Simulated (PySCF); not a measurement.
Isomers of C3H5NO. Computed with PySCF, TDDFT CAM-B3LYP/def2-SVPD, vertical, gas phase, core orbitals frozen in the response. Geometries: GFN2-xTB; one conformer of each isolated species. Triplets are in the Tamm–Dancoff approximation.

A. N-vinylformamide, `C=CNC=O`
B. lactonitrile, `C[C@H](O)C#N`
C. acrylamide, `C=CC(N)=O`
D. 2-oxazoline, `C1=NCCO1`

Lowest singlet levels (six at most, fewer where fewer were computed) with oscillator strengths:

1. 166 nm (f 0.013); 163 nm (f 0.007); 153 nm (f 0.011); 150 nm (f 0.001); 144 nm (f 0.006); 140 nm (f 0.013); T1 6.39 eV
2. 256 nm (f 0.000); 197 nm (f 0.039); 184 nm (f 0.430); 170 nm (f 0.012); 167 nm (f 0.048); 160 nm (f 0.015); T1 3.97 eV
3. 191 nm (f 0.006); 180 nm (f 0.002); 179 nm (f 0.111); 160 nm (f 0.036); 157 nm (f 0.000); 153 nm (f 0.003); T1 4.75 eV
4. 227 nm (f 0.001); 204 nm (f 0.527); 199 nm (f 0.002); 175 nm (f 0.041); 165 nm (f 0.028); 164 nm (f 0.000); T1 3.93 eV

Problem. Match each spectrum to its molecule.

Solution. 1 = B, 2 = C, 3 = D, 4 = A.
- A: S1 at 5.47 eV, HOMO-1→LUMO (81%), HOMO-1→LUMO+4 (17%); Löwdin shares by element: HOMO carbon 51% or more, nitrogen 24%, oxygen 11%; LUMO carbon 61%, oxygen 15% (atoms not listed hold the other 24%); HOMO -8.29 and LUMO 0.53 eV; point group Cs, 1 of its 6 listed states under f = 0.0005.
- B: S1 at 7.45 eV, HOMO→LUMO (68%), HOMO→LUMO+1 (14%); Löwdin shares by element: HOMO oxygen 59%, carbon 19% or more, nitrogen 8%; LUMO carbon 28% or more, oxygen 20%, hydrogen 14% or more (atoms not listed hold the other 38%); HOMO -10.54 and LUMO 0.69 eV.
- C: S1 at 4.84 eV, HOMO→LUMO (94%); Löwdin shares by element: HOMO oxygen 71%, carbon 19% or more, nitrogen 6%; LUMO carbon 68%, oxygen 10% (atoms not listed hold the other 21%); HOMO -9.03 and LUMO -0.04 eV; point group Cs, 1 of its 6 listed states under f = 0.0005.
- D: S1 at 6.48 eV, HOMO-1→LUMO+1 (93%); Löwdin shares by element: HOMO nitrogen 31%, oxygen 29%, carbon 21% or more (atoms not listed hold the other 18%); LUMO carbon 54%, hydrogen 9% or more (atoms not listed hold the other 37%); HOMO -8.70 and LUMO 1.30 eV; point group Cs, 1 of its 6 listed states under f = 0.0005.

Timing: 4 timed runs behind this (TDDFT CAM-B3LYP/def2-SVPD; inputs of 10 atoms) took 9.6 to 20 s of wall time each, on one thread (processor not recorded).
